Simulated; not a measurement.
H5OPSi, SMILES O[SiH2]P, a rigid torsion scan

With the program through its Python package.

Notebook, run cell by cell (the value of a cell's last expression is shown):

In [1]:
```python
import dft as az
from ase import Atoms
```

In [2]:
```python
BASIS_SET = "cc-pVDZ"
XC = "r2scan0"
FMAX = 0.02

atoms = Atoms(["O", "Si", "P", "H", "H", "H", "H", "H"], positions=[
    [-1.4368, 1.0951, -0.2604],
    [-0.6238, -0.2408, 0.2817],
    [1.5205, 0.1692, -0.0413],
    [-1.0608, 1.9476, 0.0084],
    [-0.8824, -0.4162, 1.7273],
    [-1.0288, -1.4351, -0.4913],
    [1.5185, 0.017, -1.447],
    [1.9936, -1.1368, 0.2225],
])
```

In [3]:
```python
# relax first, so that the scan starts from a minimum
first = (
    az.Crystal.molecule_from_ase(atoms).calculation()
    .basis(gaussian=BASIS_SET)
    .functional(XC)
    .relax(force_tolerance=FMAX, max_steps=80)
)
atoms.positions = first.run(threads=1, pin="off").report["positions_ang"]
```

In [4]:
```python
start = atoms.get_dihedral(2, 1, 0, 3)
energies = {}
for turn in range(0, 360, 30):
    turned = atoms.copy()
    turned.set_dihedral(2, 1, 0, 3, start + turn, indices=[0, 3])
    calc = (
        az.Crystal.molecule_from_ase(turned).calculation()
        .basis(gaussian=BASIS_SET)
        .functional(XC)
    )
    energies[round((start + turn) % 360)] = calc.run(threads=1, pin="off").report["free_energy_ev"]
floor = min(energies.values())
print("dihedral P2-Si1-O0-H3 (deg)   E - E(min) (eV)")
for angle, e in sorted(energies.items()):
    print(f"{angle:8d} {(e - floor):14.3f}  " + "#" * int(30 * (e - floor) / max(max(energies.values()) - floor, 1e-9)))
```
```text
dihedral P2-Si1-O0-H3 (deg)   E - E(min) (eV)
       4          0.064  #####################
      34          0.089  ##############################
      64          0.086  #############################
      94          0.077  ##########################
     124          0.071  ########################
     154          0.070  #######################
     184          0.076  #########################
     214          0.078  ##########################
     244          0.058  ###################
     274          0.020  ######
     304          0.000
     334          0.021  #######
```

The lowest point is at 304° and the highest at 34°, 0.089 eV (8.6 kJ/mol) above it, with the rest of the molecule held.

The scan is rigid and the energies are electronic, in a modest basis. It ran for 110 s on 1 thread of Arm Neoverse V1, with other jobs on the host, peak memory 0.24 GiB.
